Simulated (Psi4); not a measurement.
# UB3LYP/def2-TZVP run of CH4N (methyl amino radical)

Aim: the energy change on altering one bond length of CH4N (methyl amino radical) at UB3LYP/def2-TZVP, from 2 runs. The job is set up through a Python script.

Program for the calculation: Psi4 1.11.

1 further run of the same task is left out (set aside as unsound or not needed).

## Step 1: The molecule

The species is CH4N (6 atoms), meant as a doublet with charge 0. SMILES: `C[NH]`. Geometry: relaxed at PBE0-D4/def2-TZVP.

Bond lengths: C1–N2 1.430 Å, C1–H3 1.101 Å, C1–H4 1.091 Å, C1–H5 1.101 Å, N2–H6 1.025 Å. Angles: C1–N2–H6 106.9°, N2–C1–H3 111.4°, N2–C1–H4 110.8°, N2–C1–H5 111.7°, H3–C1–H4 108.5°, H3–C1–H5 105.6°, H4–C1–H5 108.6°.

## Step 2: Energy and gradient at UB3LYP/def2-TZVP

job.py reads:

```python
import psi4

psi4.set_memory(1600000000)
psi4.set_num_threads(1)
psi4.core.set_output_file('run.log', False)

mol = psi4.geometry("""
0 2
C     -0.068100    -0.273300    -0.237300
N     -0.284200     0.423100     0.992400
H     -0.267300     0.373500    -1.106000
H     -0.712900    -1.151300    -0.303700
H      0.978900    -0.597100    -0.342200
H      0.353600     1.225100     0.996700
units angstrom
symmetry c1
""")

options = {'basis': 'def2-TZVP', 'reference': 'uks', 'puream': True, 'e_convergence': 1e-09, 'd_convergence': 1e-08, 'scf_type': 'pk', 'dft_radial_points': 99, 'dft_spherical_points': 590, 'maxiter': 200}
psi4.set_options(options)

e_tot, wfn = psi4.gradient("b3lyp", return_wfn=True)
psi4.oeprop(wfn, "DIPOLE", "MULLIKEN_CHARGES", "LOWDIN_CHARGES", title="B3LYP")
print('gradient / Eh bohr^-1')
print(e_tot.np.round(6))
print(f'energy = {wfn.energy():.10f} Eh')
for k, v in sorted(psi4.core.scalar_variables().items()):
    print(f'{k:45s} {v:18.10f}')
```

Launch:

```sh
$ python job.py
```

run.log (excerpt; [...] marks lines left out):

```text
[...]
  Running in c1 symmetry.
[...]
  Nuclear repulsion =   36.269361583998482
[...]
  Multiplicity = 2
[...]
  Nalpha       = 9
  Nbeta        = 8
[...]
    Number of basis functions: 86
[...]
   @UKS iter   1:   -94.99428195602430   -3.21008e-01   8.13745e-03 ADIIS/DIIS
[...]
   @UKS iter  12:   -95.23411651260599   -1.80478e-12   3.44086e-09 DIIS
[...]
   @S^2 Observed:                7.537944256E-01
[...]
    Orbital Energies [Eh]
    ---------------------
    Alpha Occupied:
       1A    -14.332978     2A    -10.198619     3A     -0.889087
       4A     -0.659726     5A     -0.478573     6A     -0.449459
       7A     -0.410872     8A     -0.293929     9A     -0.274153
    Alpha Virtual:
      10A      0.031773    11A      0.068157    12A      0.106909
      13A      0.114188    14A      0.141871    15A      0.213816
      16A      0.217006    17A      0.296278    18A      0.346191
      19A      0.370005    20A      0.377628    21A      0.394179
      22A      0.441623    23A      0.462044    24A      0.490676
      25A      0.504024    26A      0.587346    27A      0.664031
[...]
  @UKS Final Energy:   -95.23411651260599
   => Energetics <=
    Nuclear Repulsion Energy =             36.2693615839984815
    One-Electron Energy =                -199.4092026283655912
    Two-Electron Energy =                  79.0683364912163995
    DFT Exchange-Correlation Energy =     -11.1626119594552886
    Empirical Dispersion Energy =           0.0000000000000000
    VV10 Nonlocal Energy =                  0.0000000000000000
    Total Energy =                        -95.2341165126059934
[...]
  -Total Gradient:
     Atom            X                  Y                   Z
    ------   -----------------  -----------------  -----------------
       1        0.000174529146     0.002694365875     0.003326903232
       2        0.000626096483    -0.001437917487    -0.002986475521
       3       -0.000091237583     0.000048948894     0.000136285489
       4       -0.000284357861    -0.000306677675     0.000062681163
       5       -0.000058926394     0.000031253798     0.000115115615
       6       -0.000365968563    -0.001029828766    -0.000654592291
[...]
 Multipole Moments:
 ------------------------------------------------------------------------------------
     Multipole            Electronic (a.u.)      Nuclear  (a.u.)        Total (a.u.)
 ------------------------------------------------------------------------------------
 L = 1.  Multiply by 2.5417464519 to convert [e a0] to [Debye]
 Dipole X            :         -0.4027698            0.8852400            0.4824702
 Dipole Y            :          0.5753260           -0.4528197            0.1225063
 Dipole Z            :          1.3789880           -1.9943435           -0.6153555
 Magnitude           :                                                    0.7914845
[...]
  Mulliken Charges: (a.u.)
   Center  Symbol    Alpha    Beta     Spin     Total
       1     C     3.08811  3.14973 -0.06162 -0.23784
       2     N     4.14088  3.17436  0.96653 -0.31524
       3     H     0.47152  0.40941  0.06211  0.11907
       4     H     0.43860  0.43871 -0.00011  0.12269
       5     H     0.47085  0.41068  0.06017  0.11846
       6     H     0.39004  0.41711 -0.02707  0.19285
   Total alpha =  9.00000, Total beta =  8.00000, Total charge = -0.00000
  Lowdin Charges: (a.u.)
   Center  Symbol    Alpha    Beta     Spin     Total
[...]
```

The script printed:

```text
gradient / Eh bohr^-1
[[ 1.750e-04  2.694e-03  3.327e-03]
 [ 6.260e-04 -1.438e-03 -2.986e-03]
 [-9.100e-05  4.900e-05  1.360e-04]
 [-2.840e-04 -3.070e-04  6.300e-05]
 [-5.900e-05  3.100e-05  1.150e-04]
 [-3.660e-04 -1.030e-03 -6.550e-04]]
energy = -95.2341165126 Eh
CURRENT ENERGY                                    -95.2341165126
CURRENT REFERENCE ENERGY                          -95.2341165126
DD SOLVATION ENERGY                                 0.0000000000
DFT FUNCTIONAL TOTAL ENERGY                       -95.2341165126
DFT TOTAL ENERGY                                  -95.2341165126
DFT VV10 ENERGY                                     0.0000000000
DFT XC ENERGY                                     -11.1626119595
GRID ELECTRONS ALPHA                                9.0000000378
GRID ELECTRONS BETA                                 7.9999999965
GRID ELECTRONS TOTAL                               17.0000000344
NUCLEAR REPULSION ENERGY                           36.2693615840
ONE-ELECTRON ENERGY                              -199.4092026284
PCM POLARIZATION ENERGY                             0.0000000000
PE ENERGY                                           0.0000000000
SCF ITERATION ENERGY                              -95.2341165126
SCF ITERATIONS                                     12.0000000000
SCF TOTAL ENERGY                                  -95.2341165126
TWO-ELECTRON ENERGY                                79.0683364912
XC GRID RADIAL POINTS                              99.0000000000
XC GRID SPHERICAL POINTS                          590.0000000000
XC GRID TOTAL POINTS                           335860.0000000000
```

It took 34 s on 1 thread of Intel Xeon Platinum 8375C at 2.90GHz (Ice Lake), shared host; peak memory 0.73 GiB.

## Step 3: The distorted shape: the energy at UB3LYP/def2-TZVP

ch4n.py reads:

```python
import psi4

psi4.set_memory(1600000000)
psi4.set_num_threads(1)
psi4.core.set_output_file('output.dat', False)

mol = psi4.geometry("""
0 2
C      0.17246208    -1.49430093     0.86487662
N     -0.23590774    -0.17829566     3.18867284
H     -0.50512379     0.70581271    -2.09003709
H     -1.04603333    -3.15348047     0.73939881
H      2.15100533    -2.10619425     0.66664435
H      0.96935958     1.33726469     3.19679866
units bohr
symmetry c1
no_reorient
no_com
""")

options = {'basis': 'def2-TZVP', 'reference': 'uks', 'puream': True, 'e_convergence': 1e-09, 'd_convergence': 1e-08, 'scf_type': 'pk', 'dft_radial_points': 99, 'dft_spherical_points': 590, 'maxiter': 200}
psi4.set_options(options)

e, wfn = psi4.energy('b3lyp', return_wfn=True)
psi4.oeprop(wfn, 'QUADRUPOLE', 'WIBERG_LOWDIN_INDICES', 'DIPOLE')
print('E =', round(e, 9))
```

Launch:

```sh
$ python ch4n.py
```

output.dat (excerpt; [...] marks lines left out):

```text
[...]
  Running in c1 symmetry.
[...]
  Nuclear repulsion =   34.304649241531010
[...]
  Multiplicity = 2
[...]
  Nalpha       = 9
  Nbeta        = 8
[...]
    Number of basis functions: 86
[...]
   @UKS iter   1:   -94.67473821634883   -1.97208e-01   9.84783e-03 DIIS/ADIIS
[...]
   @UKS iter  16:   -95.13495145315419   -1.52056e-12   5.53296e-09 DIIS
[...]
   @S^2 Observed:                8.612783454E-01
[...]
  @UKS Final Energy:   -95.13495145315419
   => Energetics <=
    Nuclear Repulsion Energy =             34.3046492415310098
    One-Electron Energy =                -195.3213269697592409
    Two-Electron Energy =                  76.9119997805908184
    DFT Exchange-Correlation Energy =     -11.0302735055167869
    Empirical Dispersion Energy =           0.0000000000000000
    VV10 Nonlocal Energy =                  0.0000000000000000
    Total Energy =                        -95.1349514531541871
[...]
 Multipole Moments:
 ------------------------------------------------------------------------------------
     Multipole            Electronic (a.u.)      Nuclear  (a.u.)        Total (a.u.)
 ------------------------------------------------------------------------------------
 L = 1.  Multiply by 2.5417464519 to convert [e a0] to [Debye]
 Dipole X            :         -0.3860419            0.9526261            0.5665842
 Dipole Y            :         13.3516307          -13.4304725           -0.0788418
 Dipole Z            :        -30.3306679           30.0227743           -0.3078936
 Magnitude           :                                                    0.6496400
 L = 2.  Multiply by 1.3450342976 to convert [e a0^2] to [Debye ang]
 Quadrupole XX       :        -18.0443537            7.4838439          -10.5605098
 Quadrupole XY       :          1.7324619           -1.5438540            0.1886079
[...]
```

The script printed:

```text
E = -95.134951453
```

Run time: 37 s. Hardware: 1 thread of Intel Xeon Platinum 8375C at 2.90GHz (Ice Lake), shared host; peak memory 0.73 GiB.

## Step 4: Results

Level: UB3LYP/def2-TZVP.

| quantity | value |
| --- | --- |
| first shape: total energy | -95.23412 Eh |
| first shape: dipole moment | 2.01 D |
| first shape: HOMO energy (highest over α and β) | -7.45 eV |
| first shape: LUMO energy (lowest over α and β) | -2.62 eV |
| first shape: ⟨S²⟩ | 0.754 |
| first shape: largest force on an atom | 0.220 eV/Å |
| distorted shape: total energy | -95.13495 Eh |
| distorted shape: dipole moment | 1.65 D |
| distorted shape: HOMO energy (highest over α and β) | -7.47 eV |
| distorted shape: LUMO energy (lowest over α and β) | -3.46 eV |
| distorted shape: ⟨S²⟩ | 0.861 |
| energy change with the C1–H3 bond stretched from 1.101 to 1.982 Å | 2.698 eV |

**Reading.** With the C1–H3 bond stretched from 1.101 to 1.982 Å the energy rises by 2.70 eV (260 kJ/mol). The first shape isn't relaxed at this level, so the change isn't measured from a minimum. ⟨S²⟩ (distorted shape) is 0.86 where a pure doublet has 0.75: the reference is spin-contaminated.
